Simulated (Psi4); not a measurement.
# U-revPBE/aug-cc-pVDZ run of CH4FSi (SMILES C[SiH]F)

What is the vertical electron affinity of CH4FSi at U-revPBE/aug-cc-pVDZ? 

The calculation is run with Psi4 1.11.

2 further runs of the same task are left out: 2 set aside as unsound or not needed. Runs told in other sessions of the task aren't counted.

## 1. The molecule

CH4FSi has 7 atoms, charge 0, and is taken as a doublet. SMILES: `C[SiH]F`. The shape is that of a PBE0-D4/def2-TZVP optimisation.

Bond lengths: C1–Si2 1.864 Å, Si2–F3 1.609 Å, C1–H4 1.091 Å, C1–H5 1.093 Å, C1–H6 1.094 Å, Si2–H7 1.494 Å. Angles: C1–Si2–F3 108.7°, C1–Si2–H7 111.7°, F3–Si2–H7 106.7°, Si2–C1–H4 111.5°, Si2–C1–H5 109.9°, Si2–C1–H6 110.0°, H4–C1–H5 108.4°, H4–C1–H6 108.5°, H5–C1–H6 108.5°.

## 2. Energy and gradient at U-revPBE/aug-cc-pVDZ

File ch4fsi.py:

```python
import psi4

psi4.set_memory('2200 MB')
psi4.set_num_threads(1)
psi4.set_output_file('psi4.out', False)

m = psi4.geometry("""
0 2
C     -1.23493602     0.73604833    -0.56313839
Si     1.73363475    -1.12268629    -0.19672049
F      1.21074753    -3.42569552     1.71889488
H     -2.73046528    -0.39268509    -1.42504247
H     -0.88854922     2.38275567    -1.76065783
H     -1.89104893     1.39518480     1.28425787
H      3.80080615     0.42707810     0.94240642
units au
symmetry c1
""")

psi4.set_options({
    'basis': 'aug-cc-pVDZ',
    'reference': 'uks',
    'puream': True,
    'e_convergence': 1e-09,
    'd_convergence': 1e-08,
    'scf_type': 'pk',
    'dft_radial_points': 99,
    'dft_spherical_points': 590,
    'maxiter': 100,
})

energy_value, wavefunction = psi4.gradient("revpbe", return_wfn=True)
psi4.oeprop(wavefunction, "QUADRUPOLE", "DIPOLE", "WIBERG_LOWDIN_INDICES")
print('gradient / Eh bohr^-1')
print(energy_value.np.round(6))
print(f'energy = {wavefunction.energy():.10f} Eh')
```

Run with:

```
$ python ch4fsi.py
```

psi4.out:

```text
[...]
  Running in c1 symmetry.
[...]
  Nuclear repulsion =  106.882452003914793
[...]
  Multiplicity = 2
[...]
  Nalpha       = 17
  Nbeta        = 16
[...]
    Number of basis functions: 109
[...]
   @UKS iter   1:  -429.34009800302755   -1.14736e-01   8.40441e-03 DIIS/ADIIS
[...]
   @UKS iter  13:  -429.76336612718683   -2.04636e-12   4.18614e-09 DIIS
[...]
   @S^2 Observed:                7.517155710E-01
[...]
    Orbital Energies [Eh]
    ---------------------
    Alpha Occupied:
       1A    -65.487502     2A    -24.286718     3A     -9.910018
       4A     -5.103371     5A     -3.512061     6A     -3.510483
       7A     -3.506680     8A     -1.089716     9A     -0.652566
      10A     -0.483993    11A     -0.400509    12A     -0.389046
      13A     -0.378139    14A     -0.367522    15A     -0.360457
      16A     -0.293055    17A     -0.181376
    Alpha Virtual:
      18A     -0.024007    19A     -0.023332    20A     -0.000029
      21A      0.010052    22A      0.021606    23A      0.026303
      24A      0.040766    25A      0.052850    26A      0.062863
[...]
  @UKS Final Energy:  -429.76336612718683
   => Energetics <=
    Nuclear Repulsion Energy =            106.8824520039147927
    One-Electron Energy =                -806.3560347193474627
    Two-Electron Energy =                 307.9046132912885696
    DFT Exchange-Correlation Energy =     -38.1943967030426563
    Empirical Dispersion Energy =           0.0000000000000000
    VV10 Nonlocal Energy =                  0.0000000000000000
    Total Energy =                       -429.7633661271868277
  UHF NO Occupations:
  HONO-2 :   15  A 1.9997991
  HONO-1 :   16  A 1.9994805
[...]
  -Total Gradient:
     Atom            X                  Y                   Z
    ------   -----------------  -----------------  -----------------
       1        0.002214754535    -0.001487656566     0.001048514537
       2       -0.012083032467    -0.023321966710     0.030074488881
       3        0.007430344366     0.034911837622    -0.028640846817
       4        0.007043397052     0.004815151388     0.003939174202
       5       -0.001217042076    -0.007348157347     0.005288413703
       6        0.003136670203    -0.003081419339    -0.008344499864
       7       -0.006478523464    -0.004483951112    -0.003306222747
[...]
 Multipole Moments:
 ------------------------------------------------------------------------------------
     Multipole            Electronic (a.u.)      Nuclear  (a.u.)        Total (a.u.)
 ------------------------------------------------------------------------------------
 L = 1.  Multiply by 2.5417464519 to convert [e a0] to [Debye]
 Dipole X            :          2.4713397           -2.7379416           -0.2666019
 Dipole Y            :         -5.0224407            5.5794419            0.5570012
 Dipole Z            :          1.5246667           -1.7976209           -0.2729543
 Magnitude           :                                                    0.6751526
 L = 2.  Multiply by 1.3450342976 to convert [e a0^2] to [Debye ang]
 Quadrupole XX       :        -89.4522796           70.3530312          -19.0992484
 Quadrupole XY       :         42.1106021          -42.3060112           -0.1954091
[...]
```

On the terminal:

```text
gradient / Eh bohr^-1
[[ 0.002215 -0.001488  0.001049]
 [-0.012083 -0.023322  0.030074]
 [ 0.00743   0.034912 -0.028641]
 [ 0.007043  0.004815  0.003939]
 [-0.001217 -0.007348  0.005288]
 [ 0.003137 -0.003081 -0.008344]
 [-0.006479 -0.004484 -0.003306]]
energy = -429.7633661272 Eh
```

Wall time 35 s (1 thread of AMD EPYC 9R45 (Zen 5), shared host); peak memory 0.99 GiB.

## 3. The singlet anion at the same level

File job.inp:

```
memory 2200 MB

molecule {
  -1 1
  C
  Si 1 1.863543
  F 2 1.609155 1 108.68326
  H 1 1.091379 2 111.46191 3 -63.51859
  H 1 1.092938 4 108.40057 2 121.03424
  H 1 1.094491 4 108.52153 5 117.63136
  H 2 1.494172 3 106.70406 1 120.57271
  symmetry c1
}

set globals {
  basis aug-cc-pVDZ
  puream true
  e_convergence 1e-09
  d_convergence 1e-08
  scf_type pk
  dft_radial_points 99
  dft_spherical_points 590
}

E, wfn = gradient('revpbe', return_wfn=True)
oeprop(wfn, 'QUADRUPOLE', 'LOWDIN_CHARGES', 'MULLIKEN_CHARGES', title='REVPBE')
```

Run with:

```
$ psi4 -n 1 job.inp job.out
```

job.out, shortened:

```text
[...]
  Running in c1 symmetry.
[...]
  Nuclear repulsion =  106.882457199931366
[...]
  Multiplicity = 1
[...]
  Nalpha       = 17
  Nbeta        = 17
[...]
    Number of basis functions: 109
[...]
   @RKS iter   1:  -429.21784547508133    7.51695e-03   9.16710e-03 DIIS/ADIIS
[...]
   @RKS iter  15:  -429.78340174858164    9.66338e-13   1.26816e-09 DIIS
[...]
  @RKS Final Energy:  -429.78340174858164
   => Energetics <=
    Nuclear Repulsion Energy =            106.8824571999313662
    One-Electron Energy =                -813.1565612939170933
    Two-Electron Energy =                 314.8664080668595489
    DFT Exchange-Correlation Energy =     -38.3757057214555317
    Empirical Dispersion Energy =           0.0000000000000000
    VV10 Nonlocal Energy =                  0.0000000000000000
    Total Energy =                       -429.7834017485816389
[...]
  -Total Gradient:
     Atom            X                  Y                   Z
    ------   -----------------  -----------------  -----------------
       1        0.013267945597     0.007237426040     0.012466894219
       2       -0.056528881171    -0.082833424521    -0.017588827782
       3        0.012460047871     0.072506600785    -0.015987212231
       4       -0.007351810507     0.002797270183     0.001548299817
       5        0.000142774456    -0.009624826362     0.002456634706
       6        0.012063498866     0.008674652610     0.014063721116
       7        0.025886259328     0.001229563347     0.003084288848
[...]
 Multipole Moments:
 ------------------------------------------------------------------------------------
     Multipole            Electronic (a.u.)      Nuclear  (a.u.)        Total (a.u.)
 ------------------------------------------------------------------------------------
[...]
  Mulliken Charges: (a.u.)
   Center  Symbol    Alpha    Beta     Spin     Total
       1     C     2.56718  2.56718  0.00000  0.86563
       2    SI     7.07726  7.07726  0.00000 -0.15451
       3     F     4.75747  4.75747  0.00000 -0.51494
       4     H     0.69356  0.69356  0.00000 -0.38713
       5     H     0.75174  0.75174  0.00000 -0.50348
       6     H     0.79881  0.79881  0.00000 -0.59762
       7     H     0.35398  0.35398  0.00000  0.29205
   Total alpha = 17.00000, Total beta = 17.00000, Total charge = -1.00000
  Lowdin Charges: (a.u.)
[...]
```

It took 28 s on 1 thread of AMD EPYC 9R45 (Zen 5), shared host; peak memory 0.98 GiB.

## 4. Outcome

Level: U-revPBE/aug-cc-pVDZ.

| quantity | value |
| --- | --- |
| doublet CH4FSi: total energy | -429.76337 Eh |
| doublet CH4FSi: dipole moment | 1.72 D |
| doublet CH4FSi: HOMO energy (highest over α and β) | -4.94 eV |
| doublet CH4FSi: LUMO energy (lowest over α and β) | -3.02 eV |
| doublet CH4FSi: ⟨S²⟩ | 0.752 |
| doublet CH4FSi: largest force on an atom | 2.353 eV/Å |
| singlet anion: total energy | -429.78340 Eh |
| singlet anion: HOMO energy | 1.74 eV |
| singlet anion: LUMO energy | 2.54 eV |
| singlet anion: HOMO–LUMO gap (to an unbound level, set by the basis) | 0.80 eV |
| singlet anion: largest force on an atom | 5.236 eV/Å |
| vertical electron affinity (to the singlet anion) | 0.545 eV |

In words: At fixed nuclei the extra electron is bound by 0.55 eV (52.6 kJ/mol). The largest force (doublet CH4FSi) is 2.35 eV/Å: the shape isn't a stationary point for this species at this level. The HOMO (singlet anion) lies at positive energy, 1.74 eV, from the functional's self-interaction, a short basis or an electron that isn't bound; only total energies against the neutral tell.
